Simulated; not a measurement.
Input (B3LYP-D3(BJ)/def2-TZVP):

Input:
```yaml
crystal:
  periodic: [false, false, false]
  atoms:
    - {symbol: B, position_ang: [-0.00000000, -0.00000000, -0.81316170]}
    - {symbol: F, position_ang: [0.00000000, 0.00000000, 0.45175650]}
basis:
  gaussian:
    orbitals: def2-TZVP
hamiltonian:
  xc: b3lyp
  dispersion: d3bj
phonons: {temperatures: {t_min: 298.15, t_max: 298.15, t_step: 100}}
```

Output:

```
Functional definition: B3LYP
integrals: 0.01 GiB planned
325 factors; their error is unknown
mean field: 0.10 GiB planned
mean field evaluation 1: about -3392.8823 eV, gradient 2.7e1 eV
mean field evaluation 2: about -3391.1188 eV, gradient 4.5e1 eV
mean field evaluation 4: about -3393.8159 eV, gradient 3.0e-1 eV
mean field evaluation 8: about -3393.8275 eV, gradient 1.6e-3 eV
mean field -3393.82748353 eV, -124.7208596007 hartree, gradient 4.0e-6 eV, S^2 0.000000; 0 other end points of the search recorded, 0 dependent functions left out
the calculation of the forces begins
reference -3393.82764710 eV, -124.7208656117 hartree; 7, 7 occupied and 55, 55 virtual orbitals, 325 factors
these checks for a lower state are left out or cut short: stability, starts, cluster_reference, orbital_swaps, neighbouring_geometries, increment
integrals: 0.01 GiB planned
325 factors; their error is unknown
mean field: 0.10 GiB planned
mean field evaluation 16: about -3393.8275 eV, gradient 7.5e-2 eV
mean field -3393.82748353 eV, -124.7208596008 hartree, gradient 2.2e-6 eV, S^2 0.000000; 0 other end points of the search recorded, 0 dependent functions left out
the calculation of the forces begins
reference -3393.82764710 eV, -124.7208656118 hartree; 7, 7 occupied and 55, 55 virtual orbitals, 325 factors
these checks for a lower state are left out or cut short: stability, starts, cluster_reference, orbital_swaps, neighbouring_geometries, increment
integrals: 0.01 GiB planned
325 factors; their error is unknown
mean field: 0.10 GiB planned
mean field -3393.82748353 eV, -124.7208596008 hartree, gradient 2.2e-6 eV, S^2 0.000000; 0 other end points of the search recorded, 0 dependent functions left out
the calculation of the forces begins
reference -3393.82764710 eV, -124.7208656118 hartree; 7, 7 occupied and 55, 55 virtual orbitals, 325 factors
these checks for a lower state are left out or cut short: stability, starts, cluster_reference, orbital_swaps, neighbouring_geometries, increment
integrals: 0.01 GiB planned
325 factors; their error is unknown
mean field: 0.10 GiB planned
mean field evaluation 32: about -3393.8275 eV, gradient 7.5e-2 eV
mean field -3393.82748353 eV, -124.7208596008 hartree, gradient 2.2e-6 eV, S^2 0.000000; 0 other end points of the search recorded, 0 dependent functions left out
the calculation of the forces begins
reference -3393.82764710 eV, -124.7208656118 hartree; 7, 7 occupied and 55, 55 virtual orbitals, 325 factors
these checks for a lower state are left out or cut short: stability, starts, cluster_reference, orbital_swaps, neighbouring_geometries, increment
integrals: 0.01 GiB planned
325 factors; their error is unknown
mean field: 0.10 GiB planned
mean field -3393.82748353 eV, -124.7208596008 hartree, gradient 2.2e-6 eV, S^2 0.000000; 0 other end points of the search recorded, 0 dependent functions left out
the calculation of the forces begins
reference -3393.82764710 eV, -124.7208656118 hartree; 7, 7 occupied and 55, 55 virtual orbitals, 325 factors
these checks for a lower state are left out or cut short: stability, starts, cluster_reference, orbital_swaps, neighbouring_geometries, increment
integrals: 0.01 GiB planned
325 factors; their error is unknown
mean field: 0.10 GiB planned
mean field -3393.82732343 eV, -124.7208537172 hartree, gradient 2.2e-6 eV, S^2 0.000000; 0 other end points of the search recorded, 0 dependent functions left out
the calculation of the forces begins
reference -3393.82748701 eV, -124.7208597286 hartree; 7, 7 occupied and 55, 55 virtual orbitals, 325 factors
these checks for a lower state are left out or cut short: stability, starts, cluster_reference, orbital_swaps, neighbouring_geometries, increment
integrals: 0.01 GiB planned
325 factors; their error is unknown
mean field: 0.10 GiB planned
mean field -3393.82732795 eV, -124.7208538835 hartree, gradient 2.2e-6 eV, S^2 0.000000; 0 other end points of the search recorded, 0 dependent functions left out
the calculation of the forces begins
reference -3393.82749151 eV, -124.7208598941 hartree; 7, 7 occupied and 55, 55 virtual orbitals, 325 factors
these checks for a lower state are left out or cut short: stability, starts, cluster_reference, orbital_swaps, neighbouring_geometries, increment
integrals: 0.01 GiB planned
325 factors; their error is unknown
mean field: 0.10 GiB planned
mean field evaluation 64: about -3393.8275 eV, gradient 7.5e-2 eV
mean field -3393.82748353 eV, -124.7208596008 hartree, gradient 2.2e-6 eV, S^2 0.000000; 0 other end points of the search recorded, 0 dependent functions left out
the calculation of the forces begins
reference -3393.82764710 eV, -124.7208656118 hartree; 7, 7 occupied and 55, 55 virtual orbitals, 325 factors
these checks for a lower state are left out or cut short: stability, starts, cluster_reference, orbital_swaps, neighbouring_geometries, increment
integrals: 0.01 GiB planned
325 factors; their error is unknown
mean field: 0.10 GiB planned
mean field -3393.82748353 eV, -124.7208596008 hartree, gradient 2.2e-6 eV, S^2 0.000000; 0 other end points of the search recorded, 0 dependent functions left out
the calculation of the forces begins
reference -3393.82764710 eV, -124.7208656118 hartree; 7, 7 occupied and 55, 55 virtual orbitals, 325 factors
these checks for a lower state are left out or cut short: stability, starts, cluster_reference, orbital_swaps, neighbouring_geometries, increment
integrals: 0.01 GiB planned
325 factors; their error is unknown
mean field: 0.10 GiB planned
mean field -3393.82748353 eV, -124.7208596008 hartree, gradient 2.2e-6 eV, S^2 0.000000; 0 other end points of the search recorded, 0 dependent functions left out
the calculation of the forces begins
reference -3393.82764710 eV, -124.7208656118 hartree; 7, 7 occupied and 55, 55 virtual orbitals, 325 factors
these checks for a lower state are left out or cut short: stability, starts, cluster_reference, orbital_swaps, neighbouring_geometries, increment
integrals: 0.01 GiB planned
325 factors; their error is unknown
mean field: 0.10 GiB planned
mean field -3393.82748353 eV, -124.7208596008 hartree, gradient 2.2e-6 eV, S^2 0.000000; 0 other end points of the search recorded, 0 dependent functions left out
the calculation of the forces begins
reference -3393.82764710 eV, -124.7208656118 hartree; 7, 7 occupied and 55, 55 virtual orbitals, 325 factors
these checks for a lower state are left out or cut short: stability, starts, cluster_reference, orbital_swaps, neighbouring_geometries, increment
integrals: 0.01 GiB planned
325 factors; their error is unknown
mean field: 0.10 GiB planned
mean field evaluation 96: about -3393.8273 eV, gradient 7.5e-2 eV
mean field -3393.82732795 eV, -124.7208538835 hartree, gradient 2.2e-6 eV, S^2 0.000000; 0 other end points of the search recorded, 0 dependent functions left out
the calculation of the forces begins
reference -3393.82749151 eV, -124.7208598941 hartree; 7, 7 occupied and 55, 55 virtual orbitals, 325 factors
these checks for a lower state are left out or cut short: stability, starts, cluster_reference, orbital_swaps, neighbouring_geometries, increment
integrals: 0.01 GiB planned
325 factors; their error is unknown
mean field: 0.10 GiB planned
mean field -3393.82732343 eV, -124.7208537172 hartree, gradient 2.2e-6 eV, S^2 0.000000; 0 other end points of the search recorded, 0 dependent functions left out
the calculation of the forces begins
reference -3393.82748701 eV, -124.7208597286 hartree; 7, 7 occupied and 55, 55 virtual orbitals, 325 factors
Total energy: -3393.84389893 eV, -124.7214628558 hartree
Atom 0 at    -0.000000    -0.000000    -0.813162 Å, force     0.000000    -0.000000    -0.000442 eV/Å
Atom 1 at     0.000000     0.000000     0.451757 Å, force    -0.000000     0.000000     0.000442 eV/Å
Dipole moment:    -0.000000    -0.000000     0.204259 e Å
Vibrations: 1411.92 cm⁻¹, zero-point energy 0.087528 eV
```
